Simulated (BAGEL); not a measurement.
# RI-MP2/cc-pVTZ (density fitting with cc-pvqz-jkfit) run of ClF (chlorine monofluoride)

What is the energy change on altering one bond length of ClF (chlorine monofluoride) at RI-MP2/cc-pVTZ (density fitting with cc-pvqz-jkfit)? 

The results are computed with BAGEL 1.2.2.

7 further runs of the same task are left out: 2 that didn't finish, 5 set aside as unsound or not needed.

## (1) The structure to begin with

ClF: 2 atoms, total charge 0, spin state singlet. SMILES: `FCl`. The shape is that of a PBE0-D4/def2-TZVP optimisation.

Bond lengths: F1–Cl2 1.620 Å.

## (2) A single-point energy at RI-MP2/cc-pVTZ (density fitting with cc-pvqz-jkfit)

File input.json:

```json
{ "bagel": [

{
  "title": "molecule",
  "basis": "cc-pvtz.json",
  "df_basis": "cc-pvqz-jkfit",
  "angstrom": true,
  "geometry": [
    { "atom": "F", "xyz": [    0.000000,    0.000000,    0.031290 ] },
    { "atom": "Cl", "xyz": [    0.000000,    0.000000,    1.650960 ] }
  ]
},
{ "title": "hf" },
{ "title": "mp2", "ncore": 6 }

]}
```

The basis set cc-pVTZ is read from a file made from the Basis Set Exchange's data (not shown).

The run is started by

```console
$ BAGEL_NUM_THREADS=1 BAGEL input.json > input.out
```

Output:

```text
* using 1 threads per process

  ===============================================================
  ===============================================================

  *** Geometry ***

  { "atom" : "F", "xyz" : [      0.000000,      0.000000,      0.059130 ] },
  { "atom" : "Cl", "xyz" : [      0.000000,      0.000000,      3.119862 ] },

  Number of auxiliary basis functions:      254

  Since a DF basis is specified, we compute 2- and 3-index integrals:
    o Being stored without compression. Storage requirement is 0.008 GB

  Number of basis functions:       64
  Number of electrons      :       26

    * METHOD: MOLECULE                             0.04

  *** RHF ***

  === Nuclear Repulsion ===
    49.9880304213

      * DIIS with orbital gradients will be used.

  === RHF iteration (cc-pvtz.json) ===
      0       -558.79902797          0.02044234           0.01
      1       -558.84639215          0.01592773           0.01
      2       -558.90085997          0.00117487           0.01
      3       -558.90126280          0.00033116           0.01
      4       -558.90129321          0.00007945           0.01
      5       -558.90129580          0.00002438           0.01
      6       -558.90129616          0.00000550           0.01
      7       -558.90129617          0.00000143           0.01
      8       -558.90129618          0.00000049           0.01
      9       -558.90129618          0.00000011           0.01
     10       -558.90129618          0.00000003           0.01
     11       -558.90129618          0.00000001           0.01
    * SCF iteration converged.

    * Permanent dipole moment:
           (   -0.000000,    -0.000000,    -0.465326) a.u.

    * METHOD: HF                                   0.14

  *** RHF ***

  === Nuclear Repulsion ===
    49.9880304213

      * DIIS with orbital gradients will be used.

  === RHF iteration (cc-pvtz.json) ===
      0       -558.90129618          0.00000000           0.01
    * SCF iteration converged.

    * Permanent dipole moment:
           (   -0.000000,    -0.000000,    -0.465325) a.u.

  === DF-MP2 calculation ===

    * freezing 6 orbitals
    * 3-index integral transformation done
    * assembly done

      MP2 correlation energy:   -0.4443105699      0.01

      MP2 total energy:       -559.3456067452

    * METHOD: MP2                                  0.02

  ===============================================================
```

Wall time 0.34 s (1 thread of Arm Neoverse V2, shared host).

## (3) The distorted shape

File job.json:

```json
{ "bagel" : [

{
  "title" : "molecule",
  "basis" : "cc-pvtz.json",
  "df_basis" : "cc-pvqz-jkfit",
  "angstrom" : "true",
  "geometry" : [
    { "atom" : "F", "xyz" : [    0.000000,    0.000000,   -0.454640 ] },
    { "atom" : "Cl", "xyz" : [    0.000000,    0.000000,    1.650960 ] }
  ]
},
{
  "title" : "hf"
},
{
  "title" : "mp2",
  "ncore" : 6
}

]}
```

The basis set cc-pVTZ is read from a file made from the Basis Set Exchange's data (not shown).

The run is started by

```console
$ BAGEL_NUM_THREADS=1 BAGEL job.json > job.out
```

Output:

```text
* using 1 threads per process

  ===============================================================
  ===============================================================

  *** Geometry ***

  { "atom" : "F", "xyz" : [      0.000000,      0.000000,     -0.859145 ] },
  { "atom" : "Cl", "xyz" : [      0.000000,      0.000000,      3.119862 ] },

  Number of auxiliary basis functions:      254

  Since a DF basis is specified, we compute 2- and 3-index integrals:
    o Being stored without compression. Storage requirement is 0.008 GB

  Number of basis functions:       64
  Number of electrons      :       26

    * METHOD: MOLECULE                             0.04

  *** RHF ***

  === Nuclear Repulsion ===
    38.4518014972

      * DIIS with orbital gradients will be used.

  === RHF iteration (cc-pvtz.json) ===
      0       -558.60479232          0.02593160           0.01
      1       -558.53324409          0.03435005           0.01
      2       -558.81535806          0.00212002           0.01
      3       -558.81753588          0.00074796           0.01
      4       -558.81784280          0.00025991           0.01
      5       -558.81789961          0.00009262           0.01
      6       -558.81790701          0.00001511           0.01
      7       -558.81790714          0.00000271           0.01
      8       -558.81790714          0.00000094           0.01
      9       -558.81790714          0.00000030           0.01
     10       -558.81790714          0.00000004           0.01
     11       -558.81790714          0.00000001           0.01
     12       -558.81790714          0.00000001           0.01
    * SCF iteration converged.

    * Permanent dipole moment:
           (    0.000000,     0.000000,    -0.935711) a.u.

    * METHOD: HF                                   0.16

  *** RHF ***

  === Nuclear Repulsion ===
    38.4518014972

      * DIIS with orbital gradients will be used.

  === RHF iteration (cc-pvtz.json) ===
      0       -558.81790714          0.00000000           0.01
    * SCF iteration converged.

    * Permanent dipole moment:
           (    0.000000,     0.000000,    -0.935710) a.u.

  === DF-MP2 calculation ===

    * freezing 6 orbitals
    * 3-index integral transformation done
    * assembly done

      MP2 correlation energy:   -0.4740329313      0.01

      MP2 total energy:       -559.2919400715

    * METHOD: MP2                                  0.02

  ===============================================================
```

It took 0.36 s on 1 thread of Arm Neoverse V2, shared host.

## (4) Outcome

Level: RI-MP2/cc-pVTZ (density fitting with cc-pvqz-jkfit), 6 core orbitals frozen.

```
                                                          quantity          value
                                         first shape: total energy  -559.34561 Eh
          first shape: correlation energy (6 core orbitals frozen)     -444.3 mEh
                                     distorted shape: total energy  -559.29194 Eh
      distorted shape: correlation energy (6 core orbitals frozen)     -474.0 mEh
energy change with the F1–Cl2 bond stretched from 1.620 to 2.106 Å       1.460 eV
```

In words: With the F1–Cl2 bond stretched from 1.620 to 2.106 Å the energy rises by 1.46 eV (141 kJ/mol). The first shape isn't relaxed at this level, so the change isn't measured from a minimum.
